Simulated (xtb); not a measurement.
# C3H6O (methoxyethene) at 3 levels

We compute a comparison of 3 runs (GFN2-xTB, GFN0-xTB, GFN1-xTB) of C3H6O (methoxyethene). 

The results are computed with xtb 6.7.1.

7 further runs of the same task are left out: 7 set aside as unsound or not needed.

**1. The structure to begin with**

The species is C3H6O (10 atoms), meant as a singlet with charge 0. As SMILES, `C=COC`. The C2–O3 distance was set to 2.016 Å, away from the relaxed value. At this shape a bond of the SMILES string is far longer than usual.

Bond lengths: C1–C2 1.330 Å, O3–C4 1.408 Å, C1–H5 1.081 Å, C1–H6 1.081 Å, C2–H7 1.085 Å, C4–H8 1.089 Å, C4–H9 1.095 Å, C4–H10 1.095 Å. Angles: C1–C2–H7 121.8°, C2–C1–H5 123.6°, C2–C1–H6 118.7°, O3–C4–H8 106.6°, O3–C4–H9 111.0°, O3–C4–H10 111.0°, H5–C1–H6 117.7°, H8–C4–H9 109.6°, H8–C4–H10 109.6°, H9–C4–H10 108.9°. A long bond or contact: C2–O3 2.016 Å.

**2. Energy and forces at GFN2-xTB (run 1)**

The input, coord:

```
$coord angs
     0.0167020     1.9424790     0.8264410  C
    -0.9690980     1.0884790     0.5672410  C
    -0.8359000    -0.7580000    -0.2309000  O
     0.4581000    -1.2063000    -0.5569000  C
     1.0585020     1.7317790     0.6277410  H
    -0.2287980     2.9017790     1.2595410  H
    -2.0052980     1.3303790     0.7786410  H
     0.3456000    -2.2070000    -0.9702000  H
     0.9250000    -0.5518000    -1.3010000  H
     1.0963000    -1.2456000     0.3326000  H
$end
```

The run is started by

```console
$ xtb coord --gfn2 --grad --json --chrg 0 > run.log
```

Output:

```text
* xtb version 6.7.1
[...]
          :  # basis functions                  22          :
[...]
          :  # electrons                        24          :
[...]
          :  Hamiltonian                  GFN2-xTB          :
[...]
          :  net charge                          0          :
          :  unpaired electrons                  0          :
[...]
   *** convergence criteria satisfied after 12 iterations ***
[...]
         ::                     SUMMARY                     ::
         :::::::::::::::::::::::::::::::::::::::::::::::::::::
         :: total energy             -13.395986806416 Eh    ::
         :: gradient norm              0.104850243962 Eh/a0 ::
         :: HOMO-LUMO gap              2.747285799888 eV    ::
         ::.................................................::
         :: SCC energy               -13.555625816916 Eh    ::
         :: -> isotropic ES            0.029457099558 Eh    ::
         :: -> anisotropic ES          0.001022661804 Eh    ::
         :: -> anisotropic XC          0.006720572756 Eh    ::
         :: -> dispersion             -0.003797575688 Eh    ::
         :: repulsion energy           0.159639010500 Eh    ::
         :: add. restraining           0.000000000000 Eh    ::
         :: total charge              -0.000000000000 e     ::
         :::::::::::::::::::::::::::::::::::::::::::::::::::::
[...]
        12        2.0000           -0.3886376             -10.5754 (HOMO)
        13                         -0.2876767              -7.8281 (LUMO)
[...]
     #   Z          covCN         q      C6AA      α(0)
     1   6 C        2.832    -0.082    30.029     8.980
     2   6 C        2.039     0.048    29.786     8.815
     3   8 O        0.983    -0.392    21.457     6.214
     4   6 C        3.623     0.057    20.050     6.454
     5   1 H        0.925     0.080     1.981     2.201
     6   1 H        0.926     0.092     1.858     2.132
     7   1 H        0.925     0.091     1.868     2.138
     8   1 H        0.925     0.062     2.173     2.305
     9   1 H        0.924     0.022     2.707     2.573
    10   1 H        0.924     0.022     2.707     2.573
[...]
     #   Z sym  total        # sym  WBO       # sym  WBO       # sym  WBO
 ---------------------------------------------------------------------------
     1   6 C    3.987 --     2 C    2.059     5 H    0.963     6 H    0.926
     2   6 C    3.915 --     1 C    2.059     7 H    0.963     3 O    0.800
     3   8 O    1.985 --     4 C    1.058     2 C    0.800
     4   6 C    3.972 --     3 O    1.058    10 H    0.976     9 H    0.976
                             8 H    0.944
     5   1 H    0.994 --     1 C    0.963
     6   1 H    0.989 --     1 C    0.926
     7   1 H    0.992 --     2 C    0.963
     8   1 H    0.993 --     4 C    0.944
     9   1 H    1.000 --     4 C    0.976
    10   1 H    1.000 --     4 C    0.976
 ---------------------------------------------------------------------------
[...]
molecular dipole:
                 x           y           z       tot (Debye)
 q only:        0.477       0.892       0.329
   full:        0.672       0.878       0.303       2.914
molecular quadrupole (traceless):
[...]
          | TOTAL ENERGY              -13.395986806416 Eh   |
          | GRADIENT NORM               0.104850243962 Eh/α |
          | HOMO-LUMO GAP               2.747285799888 eV   |
           -------------------------------------------------
[...]
```

Standard error:

```text
normal termination of xtb
```

It took 0.03 s on 1 thread of Intel Xeon 6975P-C (Granite Rapids), shared host.

**3. Energy and gradient at GFN0-xTB (run 2)**

The input, .CHRG:

```
0
```

The input, .UHF:

```
0
```

The input, in.coord:

```
$coord angs
     0.0167020     1.9424790     0.8264410  C
    -0.9690980     1.0884790     0.5672410  C
    -0.8359000    -0.7580000    -0.2309000  O
     0.4581000    -1.2063000    -0.5569000  C
     1.0585020     1.7317790     0.6277410  H
    -0.2287980     2.9017790     1.2595410  H
    -2.0052980     1.3303790     0.7786410  H
     0.3456000    -2.2070000    -0.9702000  H
     0.9250000    -0.5518000    -1.3010000  H
     1.0963000    -1.2456000     0.3326000  H
$end
```

The run is started by

```console
$ xtb --json --grad --gfn0 -- in.coord | tee out.txt
```

Output, cut to the lines that bear on the results:

```text
* xtb version 6.7.1
[...]
[WARNING] Please study the warnings concerning your input carefully
-1- prog_main_parseArguments: The use of '--gfn0' is discouraged, please use '--gfn 0' next time
########################################################################
[...]
          :  # basis functions                  28          :
[...]
          :  # electrons                        24          :
[...]
 Zeroth order Hamiltonian       ...        0 min,  0.000 sec ( 11.530%)
[...]
         ::                     SUMMARY                     ::
         :::::::::::::::::::::::::::::::::::::::::::::::::::::
         :: total energy             -12.838357323164 Eh    ::
         :: gradient norm              0.079593994391 Eh/a0 ::
         :: HOMO-LUMO gap              2.156675048180 eV    ::
         ::.................................................::
         :: H0 energy                -12.953233711677 Eh    ::
         :: repulsion energy           0.169833044310 Eh    ::
         :: electrostat energy        -0.041917775405 Eh    ::
         :: -> Gsolv                   0.000000000000 Eh    ::
         ::    -> Gsasa                0.000000000000 Eh    ::
         ::    -> Gshift               0.000000000000 Eh    ::
         :: dispersion energy         -0.001859404125 Eh    ::
         :: short-range corr.         -0.011179476266 Eh    ::
         :: add. restraining           0.000000000000 Eh    ::
         :: total charge              -0.000000000000 e     ::
         :::::::::::::::::::::::::::::::::::::::::::::::::::::
[...]
        12        2.0000           -0.4154131             -11.3040 (HOMO)
        13                         -0.3361568              -9.1473 (LUMO)
[...]
          | TOTAL ENERGY              -12.838357323164 Eh   |
          | GRADIENT NORM               0.079593994391 Eh/α |
          | HOMO-LUMO GAP               2.156675048180 eV   |
           -------------------------------------------------
[...]
```

Standard error:

```text
normal termination of xtb
```

Wall time 0.026 s (1 thread of Intel Xeon 6975P-C (Granite Rapids), shared host).

**4. Energy and forces at GFN1-xTB (run 3)**

The input, coord:

```
$coord
      0.031562205733      3.670753312837      1.561747148162  c
     -1.831329807923      2.056927202407      1.071930136659  c
     -1.579622067575     -1.432412402466     -0.436337762176  o
      0.865683537691     -2.279576624136     -1.052388478804  c
      2.000278882369      3.272588018378      1.186258567199  h
     -0.432365557862      5.483567584190      2.380187532737  h
     -3.789464018260      2.514051951954      1.471418239405  h
      0.653089348671     -4.170625557049     -1.833412286112  h
      1.747996665279     -1.042750875568     -2.458533688138  h
      2.071706750427     -2.353842860834      0.628522909051  h
$end
```

The run is started by

```console
$ xtb coord --grad --gfn 1 > out.txt
```

Output:

```text
* xtb version 6.7.1
[...]
          :  # basis functions                  28          :
[...]
          :  # electrons                        24          :
[...]
          :  Hamiltonian                  GFN1-xTB          :
[...]
          :  net charge                          0          :
          :  unpaired electrons                  0          :
[...]
   *** convergence criteria satisfied after 11 iterations ***
[...]
         ::                     SUMMARY                     ::
         :::::::::::::::::::::::::::::::::::::::::::::::::::::
         :: total energy             -14.129658569744 Eh    ::
         :: gradient norm              0.113768643339 Eh/a0 ::
         :: HOMO-LUMO gap              2.878848014844 eV    ::
         ::.................................................::
         :: SCC energy               -14.284087645956 Eh    ::
         :: -> electrostatic           0.053141754807 Eh    ::
         :: repulsion energy           0.156831668960 Eh    ::
         :: dispersion energy         -0.002402592749 Eh    ::
         :: halogen bond corr.         0.000000000000 Eh    ::
         :: add. restraining           0.000000000000 Eh    ::
         :: total charge               0.000000000000 e     ::
         :::::::::::::::::::::::::::::::::::::::::::::::::::::
[...]
        12        2.0000           -0.4318256             -11.7506 (HOMO)
        13                         -0.3260298              -8.8717 (LUMO)
[...]
     #   Z sym  total        # sym  WBO       # sym  WBO       # sym  WBO
 ---------------------------------------------------------------------------
     1   6 c    3.995 --     2 c    2.058     5 h    0.968     6 h    0.936
     2   6 c    3.908 --     1 c    2.058     7 h    0.976     3 o    0.768
     3   8 o    1.940 --     4 c    1.017     2 c    0.768
     4   6 c    3.942 --     3 o    1.017     9 h    0.978    10 h    0.978
                             8 h    0.941
     5   1 h    1.001 --     1 c    0.968
     6   1 h    1.000 --     1 c    0.936
     7   1 h    1.014 --     2 c    0.976
     8   1 h    1.014 --     4 c    0.941
     9   1 h    1.016 --     4 c    0.978
    10   1 h    1.016 --     4 c    0.978
 ---------------------------------------------------------------------------
[...]
          | TOTAL ENERGY              -14.129658569744 Eh   |
          | GRADIENT NORM               0.113768643339 Eh/α |
          | HOMO-LUMO GAP               2.878848014844 eV   |
           -------------------------------------------------
[...]
```

Standard error:

```text
normal termination of xtb
```

Wall time 0.026 s (1 thread of Intel Xeon 6975P-C (Granite Rapids), shared host).

**5. The series**

```
run     level  energy (Eh)  dipole moment (D)  HOMO energy (eV)  LUMO energy (eV)  wall time
  1  GFN2-xTB   -13.395987               2.91            -10.58             -7.83     0.03 s
  2  GFN0-xTB   -12.838357               3.13            -11.30             -9.15    0.026 s
  3  GFN1-xTB   -14.129659               3.25            -11.75             -8.87    0.026 s
```

**6. Summary of results**

| quantity | value |
| --- | --- |
| run 3: total energy | -14.12966 Eh |
| run 3: dipole moment | 3.25 D |
| run 3: HOMO energy | -11.75 eV |
| run 3: LUMO energy | -8.87 eV |
| run 3: HOMO–LUMO gap | 2.88 eV |
| run 3: dispersion energy | -6.31 kJ/mol |
| run 3: largest force on an atom | 4.351 eV/Å |

What this shows: The dipole moment (its size) runs from 2.91 D (GFN2-xTB) to 3.25 D (GFN1-xTB). The HOMO–LUMO gap runs from 2.16 eV (GFN0-xTB) to 2.88 eV (GFN1-xTB). Force-field and semi-empirical energies have zeros of their own, so their totals don't compare. All runs together took 0.082 s, the longest 0.03 s.
